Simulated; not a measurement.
Reaction (substitution at a C–C bond): `C/C(F)=C\F` + H–F → `FC=C(F)F` + CH₄

Calculated with an electronic-structure code (gas phase, PBE0-D4/def2-TZVP geometries, no zero-point term in ΔE). CCSD(T)/CBS is the MP2 limit (def2-TZVPP, def2-QZVPP) plus CCSD(T) − MP2 in def2-TZVPP, frozen cores. This one scheme is used for every species. Functionals use def2-TZVPP.

**Question.** Is it downhill or uphill in electronic energy at CCSD(T)/CBS, and by how much? (Estimate.)

**Answer.** The program gave: Uphill: ΔE = +0.62 eV.

**Question.** What do these levels give: BHLYP-D4, BHLYP, CAM-B3LYP, SCS-MP2/def2-TZVPP, HF/def2-QZVPP, MP2/def2-QZVPP? (Best estimate.)

**Answer.** The calculation gave: BHLYP-D4 0.48, BHLYP 0.45, CAM-B3LYP 0.41, SCS-MP2/def2-TZVPP 0.57, HF/def2-QZVPP 0.41, MP2/def2-QZVPP 0.68 eV.

Largest T1 diagnostic among the species: 0.013.

From BLYP to BHLYP (50 % exact exchange), in def2-TZVPP and without D4, ΔE moves by +0.10 eV. Leaving LDA and LC-ωPBE aside and taking each functional with its dispersion term where it has one, the values, not all of them listed here, spread over 0.17 eV, from B97M-V to PBE-QIDH.

Wall times of runs on species here (2 to 9 atoms): PBE0-D4/def2-TZVPP single point (4 runs), 0.15 to 2.6 s each; PBE0-D4/def2-TZVP vibrational analysis (4 runs), 1.2 s to 1.8 min each. They ran on 2 threads (processor not recorded). The program was a development build.
